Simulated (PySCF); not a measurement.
Molecule: `CC(C)Cl`, C3H7Cl.

Geometry (Å), atoms numbered from 1 in this order:
```xyz
11

C    -1.172   -0.537    0.131
C    -0.125    0.485   -0.252
C     1.296    0.012   -0.031
Cl   -0.400    2.002    0.696
H    -1.075   -0.813    1.193
H    -1.047   -1.448   -0.476
H    -2.186   -0.147   -0.032
H    -0.262    0.789   -1.301
H     1.458   -0.248    1.026
H     1.492   -0.883   -0.643
H     2.021    0.789   -0.310
```

Spin–spin couplings on one PBE0-D3(BJ)/def2-SVP geometry, PySCF 2.14.0 with density-fitted response routines, gas phase, non-relativistic, equivalent pairs averaged (without the spin–dipole term); isotopes $^{13}$C, $^{1}$H; basis pcJ-1.

**Question.** How do the couplings (Hz) change with the functional? Times are CPU seconds on shared hosts with different chips, so compare them loosely.

**Answer.** 
| functional | functions | $^{1}J$(C2,H8) | $^{1}J$(C1,H5) | $^{1}J$(C1,C2) | $^{2}J$(H5,H6) | $^{2}J$(C2,H5) | $^{2}J$(C1,H8) | $^{2}J$(C1,C3) | core-s |
| --- | --- | --- | --- | --- | --- | --- | --- | --- | --- |
| HF | 182 | 190.0 | 162.4 | 69.1 | -28.8 | -13.1 | -10.5 | -4.0 | 7.2 |
| LDA | 182 | 119.3 | 102.5 | 22.5 | -8.7 | -1.2 | 0.4 | 1.4 | 8.8 |
| PBE | 182 | 141.9 | 123.0 | 32.1 | -12.4 | -2.7 | -0.7 | 1.1 | 11 |
| KT2 | 182 | 150.4 | 129.3 | 23.1 | -17.1 | -3.2 | -0.7 | 0.6 | 11 |
| B3LYP | 182 | 155.0 | 134.9 | 38.9 | -13.9 | -3.2 | -1.3 | 0.8 | 18 |
| PBE0 | 182 | 147.3 | 127.0 | 37.4 | -14.5 | -4.1 | -2.1 | 0.4 | 9.8 |
| B97-2 | 182 | 139.9 | 121.3 | 36.6 | -12.6 | -3.3 | -1.4 | 0.9 | 9.7 |
| BHandHLYP | 182 | 167.2 | 144.9 | 48.1 | -17.1 | -5.2 | -3.3 | -0.2 | 14 |
| CAM-B3LYP | 182 | 152.7 | 132.2 | 39.1 | -14.2 | -3.5 | -1.8 | 0.7 | 14 |

Hardware for the timed runs behind this: one thread of Arm Neoverse V1 or Arm Neoverse V2 (where recorded). Some machines were shared with other jobs.
